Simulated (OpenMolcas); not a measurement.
# A workflow on CH2 (SMILES [CH2])

Wanted: a series of 9 runs (ROHF/6-31G*, CASSCF(6,6)/6-31G*, CASPT2(6,6)/6-31G*, CASPT2[IPEA 0](6,6)/6-31G*, SC-NEVPT2(6,6)/6-31G*, PC-NEVPT2(6,6)/6-31G*, MC-PDFT[tPBE](6,6)/6-31G*, MRCI(6,6)/6-31G*, and more) of CH2. 

The results are computed with OpenMolcas 26.06.

### 1 Starting point

CH2 has 3 atoms, charge 0, and is taken as a triplet. SMILES: `[CH2]`. The C1–H3 distance was set to 2.124 Å, away from the relaxed value. At this shape a bond of the SMILES string is far longer than usual.

Bond lengths: C1–H2 1.062 Å.

### 2 The energy at ROHF/6-31G(d) (spherical functions) (run 1)

input.xyz

```xyz
3

C      1.032097     0.113153     0.584712
H      1.419317     1.051053     0.897602
H     -0.709640    -0.525520    -0.448790
```

step1.input

```
* CH2 Hartree-Fock
>>> EXPORT MOLCAS_PRINT=2

&GATEWAY
 BASLIB
 $CurrDir
 COORD
 input.xyz
 BASIS
 6-31Gs
 GROUP
 NoSym

&SEWARD

&SCF
 UHF
 SPIN
 3
 PRORBITALS
 1 1

&RASSCF
 FILEORB
 $Project.UnaOrb
 SPIN
 3
 NACTEL
 2 0 0
 INACTIVE
 3
 RAS2
 2
 OUTORBITALS
 Canonical
 ORBLISTING
 Nothing
```

The basis set 6-31G* is read from a file made from the Basis Set Exchange's data (not shown).

Command:

```sh
$ export MOLCAS_MEM=1860
$ pymolcas step1.input > step1.log
```

Standard output:

```text
--- Start Module: gateway ---
[...]
--- Stop Module: gateway /rc=_RC_ALL_IS_WELL_ ---
[...]
      Basis functions           18
[...]
--- Start Module: scf ---
[...]
       Convergence after  18 Iterations
[...]
::    Total SCF energy                                -38.7729976306
[...]
      Total spin, S                                     1.1110265787
[...]
--- Stop Module: scf /rc=_RC_ALL_IS_WELL_ ---
[...]
--- Start Module: rasscf ---
[...]
      Number of active orbitals                  2
[...]
      Spin quantum number                      1.0
[...]
      Active orbitals                            2
[...]
      Number of CSFs                             1
[...]
      Number of root(s) required                 1
[...]
      Convergence after 12 iterations
[...]
      printout of CI-coefficients larger than  0.05 for root  1
      energy=     -38.754532
      conf/sym  11     Coeff  Weight
             1  uu   1.00000 1.00000
      Natural orbitals and occupation numbers for root  1
      sym 1:   1.000000   1.000000
      ************************************************************************************************************************
      *                                                    Final results                                                     *
[...]
::    RASSCF root number  1 Total energy:    -38.75453207
[...]
      Total electronic charge=    8.000000
      Total            charge=   -0.000000
[...]
      Dipole Moment (debye):
      Origin of the operator (angstrom)=    0.9347    0.1347    0.5329
                   X=  6.7062E-01               Y=  1.4906E+00               Z=  5.2792E-01           Total=  1.7177E+00
      Quadrupole Moment (debye*angstrom):
[...]
--- Stop Module: rasscf /rc=_RC_ALL_IS_WELL_ ---
[...]
```

Run time: 3.9 s. Hardware: 1 thread of Intel Xeon Platinum 8259CL at 2.50GHz (Skylake/Cascade Lake), shared host; peak memory 0.37 GiB.

### 3 A single-point energy at CASSCF(6,6)/6-31G(d) (spherical functions) (run 2)

input.xyz is that of step 2.

step2.input

```
>>> EXPORT MOLCAS_PRINT=2
&gateway
baslib=$CurrDir
coord=input.xyz
basis=6-31Gs
group=NoSym
&seward
&rasscf
fileorb=$CurrDir/step1.RasOrb
spin=3
nactel=6 0 0
inactive=1
ras2=6
orblisting=Nothing
```

The basis set 6-31G* is read from a file made from the Basis Set Exchange's data (not shown).

Command:

```sh
$ export MOLCAS_MEM=1860
$ pymolcas step2.input > step2.log
```

Standard output:

```text
--- Start Module: gateway ---
[...]
--- Stop Module: gateway /rc=_RC_ALL_IS_WELL_ ---
--- Start Module: seward ---
[...]
      Basis functions           18
--- Stop Module: seward /rc=_RC_ALL_IS_WELL_ ---
[...]
--- Start Module: rasscf ---
[...]
      Number of active orbitals                  6
[...]
      Spin quantum number                      1.0
[...]
      Active orbitals                            6
[...]
      Number of CSFs                           189
[...]
      Number of root(s) required                 1
[...]
      Convergence after 12 iterations
[...]
      printout of CI-coefficients larger than  0.05 for root  1
      energy=     -38.822511
      conf/sym  111111     Coeff  Weight
             1  22uu00  -0.89753 0.80555
             4  2u2u00   0.05814 0.00338
            10  220uu0  -0.05569 0.00310
            19  202uu0   0.16827 0.02831
            29  2uudu0   0.16917 0.02862
            30  2uuud0   0.05191 0.00269
[...]
      Natural orbitals and occupation numbers for root  1
      sym 1:   1.980266   1.704591   0.997502   1.000000   0.298482   0.019160
      ************************************************************************************************************************
      *                                                    Final results                                                     *
[...]
::    RASSCF root number  1 Total energy:    -38.82251054
[...]
      Total electronic charge=    8.000000
      Total            charge=   -0.000000
[...]
      Dipole Moment (debye):
      Origin of the operator (angstrom)=    0.9347    0.1347    0.5329
                   X=  2.8938E-01               Y=  6.8894E-01               Z=  2.3258E-01           Total=  7.8260E-01
      Quadrupole Moment (debye*angstrom):
[...]
--- Stop Module: rasscf /rc=_RC_ALL_IS_WELL_ ---
[...]
```

Run time: 2.9 s. Hardware: 1 thread of Intel Xeon Platinum 8259CL at 2.50GHz (Skylake/Cascade Lake), shared host; peak memory 0.37 GiB.

Runs 3 to 8 aren't shown in full; the table further down has their settings and results.

### 4 The energy at MRACPF(6,6)/6-31G(d) (spherical functions) (run 9)

input.xyz is that of step 3.

step9.input

```
&GATEWAY
  BasLib
  $CurrDir
  Coord
  input.xyz
  Basis
  6-31Gs
  Group
  NoSym

&SEWARD

&RASSCF
  FileOrb
  $CurrDir/step2.RasOrb
  Spin
  3
  Nactel
  6 0 0
  Inactive
  1
  Ras2
  6
  OrbListing
  Nothing

&MOTRA
  LumOrb
  Frozen
  1

&GUGA
  Electrons
  6
  Spin
  3
  Inactive
  0
  Active
  6
  CIAll
  1

&MRCI
  ACPF
```

The basis set 6-31G* is read from a file made from the Basis Set Exchange's data (not shown).

Command:

```sh
$ export MOLCAS_MEM=1860
$ pymolcas step9.input > step9.log
```

Standard output:

```text
--- Start Module: gateway ---
[...]
--- Stop Module: gateway /rc=_RC_ALL_IS_WELL_ ---
[...]
      Basis functions           18
[...]
      Number of active orbitals                  6
[...]
      Spin quantum number                      1.0
[...]
      Active orbitals                            6
[...]
      Number of CSFs                           189
[...]
      Number of root(s) required                 1
[...]
      Convergence after  4 iterations
[...]
      printout of CI-coefficients larger than  0.05 for root  1
      energy=     -38.822511
      conf/sym  111111     Coeff  Weight
             1  22uu00  -0.89753 0.80555
             4  2u2u00   0.05814 0.00338
            10  220uu0  -0.05569 0.00310
            19  202uu0   0.16827 0.02831
            29  2uudu0   0.16917 0.02862
            30  2uuud0   0.05191 0.00269
[...]
      Natural orbitals and occupation numbers for root  1
      sym 1:   1.980266   1.704590   0.997502   1.000000   0.298482   0.019160
      ************************************************************************************************************************
      *                                                    Final results                                                     *
[...]
::    RASSCF root number  1 Total energy:    -38.82251054
[...]
      Dipole Moment (debye):
      Origin of the operator (angstrom)=    0.9347    0.1347    0.5329
                   X=  2.8937E-01               Y=  6.8894E-01               Z=  2.3258E-01           Total=  7.8260E-01
      Quadrupole Moment (debye*angstrom):
[...]
      *** WARNING: Default frozen orbitals is overwritten by user input.
      *** Default values:   1
[...]
--- Start Module: guga ---
[...]
--- Stop Module: guga /rc=_RC_ALL_IS_WELL_ ---
--- Start Module: mrci ---
[...]
       USE THE DEFAULT ACPF G-VALUE GFAC=  0.33333333333333331
[...]
    MR ACPF CALCULATION.
[...]
            REFERENCE CI ENERGY:   -38.82251054
[...]
        ACPF CORRELATION ENERGY:    -0.05980278
                    ACPF ENERGY:   -38.88231332
[...]
      Total electronic charge=    8.000000
      Total            charge=   -0.000000
[...]
  ACPF State   1     Total energy:    -38.88231332
[...]
--- Stop Module: mrci /rc=_RC_ALL_IS_WELL_ ---
[...]
```

It took 3.6 s on 1 thread of Intel Xeon Platinum 8259CL at 2.50GHz (Skylake/Cascade Lake), shared host; peak memory 0.37 GiB.

### 5 All runs side by side

```
run                                             level   active rule  inactive  energy (Eh)  dipole moment (D) of the reference  wall time
  1                 ROHF/6-31G* (spherical functions)             –         –   -38.754532                                1.72      3.9 s
  2          CASSCF(6,6)/6-31G* (spherical functions)  full valence         1   -38.822511                                0.78      2.9 s
  3          CASPT2(6,6)/6-31G* (spherical functions)  full valence         1   -38.872993                                0.78        3 s
  4  CASPT2[IPEA 0](6,6)/6-31G* (spherical functions)  full valence         1   -38.876340                                0.78      2.7 s
  5       SC-NEVPT2(6,6)/6-31G* (spherical functions)  full valence         1   -38.868052                                0.78      3.3 s
  6       PC-NEVPT2(6,6)/6-31G* (spherical functions)  full valence         1   -38.868869                                0.78      3.6 s
  7   MC-PDFT[tPBE](6,6)/6-31G* (spherical functions)  full valence         1   -38.926096                                0.78      4.2 s
  8            MRCI(6,6)/6-31G* (spherical functions)  full valence         1   -38.881319                                0.78      5.7 s
  9          MRACPF(6,6)/6-31G* (spherical functions)  full valence         1   -38.882313                                0.78      3.6 s
```

### 6 Summary of results

```
                                                 quantity         value
                  run 9, MRACPF(6,6)/6-31G*: total energy  -38.88231 Eh
run 9, MRACPF(6,6)/6-31G*: dipole moment (CASSCF density)        0.78 D
```

Below the ROHF energy at the same shape and in the same basis (6-31G*): CASSCF(6,6) -68.0 mEh; CASPT2(6,6) -118.5 mEh; CASPT2[IPEA 0](6,6) -121.8 mEh; SC-NEVPT2(6,6) -113.5 mEh; PC-NEVPT2(6,6) -114.3 mEh; MRCI(6,6) -126.8 mEh. Active-space methods hold only the correlation inside their space unless a perturbation or CI step follows. All runs together took 33 s, the longest 5.7 s.
